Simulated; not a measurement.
Input file:

```yaml
crystal:
  periodic: [false, false, false]
  atoms:
    - {symbol: Si, position_ang: [-0.015433, -0.009008, 0.175440]}
    - {symbol: P, position_ang: [-0.016266, -0.025151, -1.780113]}
    - {symbol: H, position_ang: [0.031698, 0.034159, 1.604673]}
basis:
  gaussian: {orbitals: cc-pVTZ}
magnetization: {spin_polarized: false}
correlation: {method: bccd_t, electrons: outside_noble_gas}
```

```sh
$ dft run in.yaml --threads 1 --pin off --events-out ev --progress --plain --max-ram 2393MiB
```

Log:

```
479 factors; integrals over basis functions are off by at most 1.3e-3 eV
mean field evaluation 1: about -17147.1141 eV, gradient 1.6e1 eV
mean field evaluation 2: about -17147.1215 eV, gradient 1.6e1 eV
mean field evaluation 4: about -17148.3465 eV, gradient 2.1e0 eV
mean field evaluation 8: about -17148.3807 eV, gradient 7.6e-4 eV
mean field evaluation 16: about -17148.3776 eV, gradient 5.4e-1 eV
mean field -17148.38071213 eV, -630.1913675807 hartree, gradient 6.5e-6 eV, S^2 0.000000; 0 other end points of the search recorded, 0 dependent functions left out; unrestricted orbitals would lower it
10 core orbitals not correlated: weight in the atoms' cores, before any rotation towards them, 1.000 or more for the frozen orbitals, at most 0.000 for the correlated occupied ones
reference -17148.38071213 eV, -630.1913675807 hartree; 5, 5 occupied and 67, 67 virtual orbitals, 479 factors
second order -7.07708914 eV of doubles, -0.00000000 eV of singles
cycle   1  -7.23979627 eV  change   -1.6e-1 eV  update   1.0e-1
cycle   2  -7.49907276 eV  change   -2.6e-1 eV  update   4.0e-2
cycle   3  -7.58322695 eV  change   -8.4e-2 eV  update   2.4e-2
cycle   4  -7.58804564 eV  change   -4.8e-3 eV  update   8.3e-3
cycle   5  -7.58621176 eV  change    1.8e-3 eV  update   2.9e-3
cycle   6  -7.58682635 eV  change   -6.1e-4 eV  update   8.3e-4
cycle   7  -7.58696793 eV  change   -1.4e-4 eV  update   2.8e-4
cycle   8  -7.58705009 eV  change   -8.2e-5 eV  update   7.2e-5
cycle   9  -7.58710206 eV  change   -5.2e-5 eV  update   2.4e-5
cycle  10  -7.58710550 eV  change   -3.4e-6 eV  update   8.9e-6
perturbative correction -0.57736931 eV, -0.0212179308 hartree
Total energy: -17156.54518693 eV, -630.4914064958 hartree
```

Ran on 1 thread of Arm Neoverse V1, shared host: 1.6 s wall, 0.18 GiB peak host memory.
